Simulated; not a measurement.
# Rock-salt ErN

These are PBE-D4 (plane waves, PAW) values and carry that method's errors.

Numerical settings: plane-wave cutoff 500 eV, spin-polarised with parallel moments, scalar-relativistic PAW data made under PBE.

Cell (relaxed at this level):

```yaml
crystal:
  lattice:
    - [0.00000, 2.40844, 2.40844]
    - [2.40844, 0.00000, 2.40844]
    - [2.40844, 2.40844, 0.00000]
  atoms:
    - { symbol: Er, position: [0.00000, 0.00000, 0.00000] }
    - { symbol: N, position: [0.50000, 0.50000, 0.50000] }
```

```json
{
  "volume_per_atom": "13.97 Å³/atom",
  "lattice_constant_a": "4.817 Å"
}
```

Note: the magnetic order was assumed, not searched for or taken from measurement; the 4f shell is treated without U or exact exchange, so its levels and filling can be wrong.

Spin–orbit coupling is not included.

Static lattice: no zero-point or thermal effects.
